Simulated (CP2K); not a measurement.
# N2H3 (hydrazinyl radical): GFN1-xTB

Aim: the vertical ionisation energy of N2H3 (hydrazinyl radical) at GFN1-xTB, from 2 runs. 

Program for the calculation: CP2K 2026.2.

1 further run of the same task is left out (it didn't finish).

## 1. The molecule

N2H3: 5 atoms, total charge 0, spin state doublet. As SMILES, `[NH]N`. The coordinates come from a PBE0-D4/def2-TZVP relaxation. This is one conformer, not always the lowest.

Bond lengths: N1–N2 1.338 Å, N1–H3 1.021 Å, N2–H4 1.008 Å, N2–H5 1.012 Å. Angles: N1–N2–H4 113.9°, N1–N2–H5 120.9°, N2–N1–H3 106.1°, H4–N2–H5 114.6°.

## 2. The energy at GFN1-xTB

File molecule.inp:

```
&GLOBAL
   PROJECT molecule
   RUN_TYPE ENERGY
   PRINT_LEVEL MEDIUM
&END GLOBAL

&FORCE_EVAL
   METHOD QS
   &DFT
      MULTIPLICITY 2
      UKS T
      &QS
         METHOD XTB
         EPS_DEFAULT 1.0E-10
         &XTB
            GFN_TYPE 1
            CHECK_ATOMIC_CHARGES F
         &END XTB
      &END QS
      &POISSON
         PERIODIC NONE
         POISSON_SOLVER ANALYTIC
      &END POISSON
      &SCF
         SCF_GUESS ATOMIC
         EPS_SCF 1.0E-06
         MAX_SCF 150
         ADDED_MOS 8
         &DIAGONALIZATION
            ALGORITHM STANDARD
         &END DIAGONALIZATION
         &MIXING
            METHOD DIRECT_P_MIXING
            ALPHA 0.4
         &END MIXING
         &SMEAR ON
            METHOD FERMI_DIRAC
            ELECTRONIC_TEMPERATURE [K] 300
            FIXED_MAGNETIC_MOMENT 1.0
         &END SMEAR
      &END SCF
      &PRINT
         &MOMENTS
            PERIODIC F
            REFERENCE COM
            MAX_MOMENT 1
         &END MOMENTS
         &MO ON
            ENERGIES T
            OCCUPATION_NUMBERS T
            NDIGITS 6
            &EACH
               QS_SCF 0
            &END EACH
            ADD_LAST NUMERIC
         &END MO
         &HIRSHFELD OFF
         &END HIRSHFELD
      &END PRINT
   &END DFT
   &SUBSYS
      &CELL
         ABC 13.8 13.9 13.5
         PERIODIC NONE
      &END CELL
      &COORD
         N      6.847955     6.136885     7.118420
         N      6.906895     7.190545     6.295930
         H      7.795395     6.003485     7.475650
         H      6.004605     7.547235     6.024350
         H      7.622915     7.896515     6.407550
      &END COORD
   &END SUBSYS
&END FORCE_EVAL
```

Launch:

```
$ OMP_NUM_THREADS=1 cp2k.psmp -i molecule.inp -o molecule.out
```

What it wrote:

```text
CP2K| version string:                                       CP2K version 2026.2
[...]
 GLOBAL| Method name                                                        CP2K
[...]
 GLOBAL| Run type                                                         ENERGY
[...]
 *** WARNING in qs_environment.F:2210 :: More added MOs requested than     ***
 *** available. The full set of unoccupied MOs will be used. Use           ***
 *** 'ADDED_MOS -1' to always use all available MOs and to get rid of this ***
[...]
                             - Atoms:                                          5
[...]
                             - Spherical basis functions:                     14
[...]
 Number of electrons:                                                          7
[...]
     1 P_Mix/Diag. 0.40E+00    0.0     0.27180595        -7.8885939860 -7.89E+00
[...]
     9 DIIS/Diag.  0.27E-06    0.0     0.00000028        -7.9256974487 -3.44E-11
  *** SCF run converged in     9 steps ***
[...]
  Fermi energy:                                                -0.25797753716593
[...]
 TB_DIPOLE| Moment [Debye]          0.68195891       1.81755096      -0.55103489
 TB_DIPOLE| Derivative [a.u.]       0.00000000       0.00000000       0.00000000
[...]
 ENERGY| Total FORCE_EVAL ( QS ) energy [hartree]             -7.925697448749585
[...]
```

Run time: 0.38 s. Hardware: 1 thread of Arm Neoverse V1, shared host.

## 3. The singlet cation at the same level

File calc.inp:

```
&GLOBAL
 PROJECT_NAME calc
 RUN_TYPE ENERGY
 PRINT_LEVEL MEDIUM
&END GLOBAL

&FORCE_EVAL
 METHOD Quickstep
 &DFT
  CHARGE 1
  MULTIPLICITY 1
  &QS
   METHOD XTB
   EPS_DEFAULT 1.0E-10
   &XTB
    GFN_TYPE 1
    CHECK_ATOMIC_CHARGES F
   &END XTB
  &END QS
  &POISSON
   PERIODIC NONE
   POISSON_SOLVER ANALYTIC
  &END POISSON
  # SCF settings
  &SCF
   SCF_GUESS ATOMIC
   EPS_SCF 1.0E-06
   MAX_SCF 150
   ADDED_MOS 8
   &DIAGONALIZATION
    ALGORITHM STANDARD
   &END DIAGONALIZATION
   &MIXING
    METHOD DIRECT_P_MIXING
    ALPHA 0.4
   &END MIXING
   &SMEAR ON
    METHOD FERMI_DIRAC
    ELECTRONIC_TEMPERATURE [K] 300
   &END SMEAR
  &END SCF
  &PRINT
   &MOMENTS
    PERIODIC F
    REFERENCE COM
    MAX_MOMENT 1
   &END MOMENTS
   &MO ON
    ENERGIES T
    OCCUPATION_NUMBERS T
    NDIGITS 6
    &EACH
     QS_SCF 0
    &END EACH
    ADD_LAST NUMERIC
   &END MO
   &HIRSHFELD OFF
   &END HIRSHFELD
  &END PRINT
 &END DFT
 # atoms, cell and kinds
 &SUBSYS
  # box in angstrom
  &CELL
   ABC [angstrom] 13.8 13.9 13.5
   PERIODIC NONE
  &END CELL
  &COORD
   N      6.847955     6.136885     7.118420
   N      6.906895     7.190545     6.295930
   H      7.795395     6.003485     7.475650
   H      6.004605     7.547235     6.024350
   H      7.622915     7.896515     6.407550
  &END COORD
 &END SUBSYS
&END FORCE_EVAL
```

Launch:

```
$ OMP_NUM_THREADS=1 cp2k.psmp -i calc.inp -o calc.out
```

What it wrote:

```text
CP2K| version string:                                       CP2K version 2026.2
[...]
 GLOBAL| Method name                                                        CP2K
[...]
 GLOBAL| Run type                                                         ENERGY
[...]
                             - Atoms:                                          5
[...]
                             - Spherical basis functions:                     14
[...]
 Number of electrons:                                                         12
[...]
     1 P_Mix/Diag. 0.40E+00    0.0     0.54349937        -7.4030709732 -7.40E+00
[...]
    10 DIIS/Diag.  0.34E-07    0.0     0.00000004        -7.4242996190 -4.47E-11
  *** SCF run converged in    10 steps ***
[...]
  Fermi energy:                                                -0.71690878305232
[...]
 TB_DIPOLE| Moment [Debye]          0.97236050       1.95198538      -0.27180397
 TB_DIPOLE| Derivative [a.u.]       0.00000000       0.00000000       0.00000000
[...]
 ENERGY| Total FORCE_EVAL ( QS ) energy [hartree]             -7.424299618971309
[...]
```

Run time: 0.34 s. Hardware: 1 thread of Arm Neoverse V1, shared host.

## 4. Results

Level: GFN1-xTB.

```
                                               quantity         value
                             doublet N2H3: total energy   -7.92570 Eh
doublet N2H3: dipole moment (from atomic charges alone)        2.02 D
       doublet N2H3: HOMO energy (highest over α and β)      -8.69 eV
        doublet N2H3: LUMO energy (lowest over α and β)      -8.69 eV
                        doublet N2H3: dispersion energy  -1.64 kJ/mol
                           singlet cation: total energy   -7.42430 Eh
                            singlet cation: HOMO energy     -21.25 eV
                            singlet cation: LUMO energy     -18.59 eV
                          singlet cation: HOMO–LUMO gap       2.66 eV
                      singlet cation: dispersion energy  -1.64 kJ/mol
     vertical ionisation energy (to the singlet cation)     13.644 eV
```

What this shows: Removing an electron at fixed nuclei costs 13.64 eV (315 kcal/mol). Only the singlet of the ionised species was computed; a triplet could lie lower. xTB total energies overstate such differences by several eV unless an empirical shift is taken off; none is applied here. The dipole (doublet N2H3) comes from point charges on the atoms alone, without atomic dipoles, so it is partial.
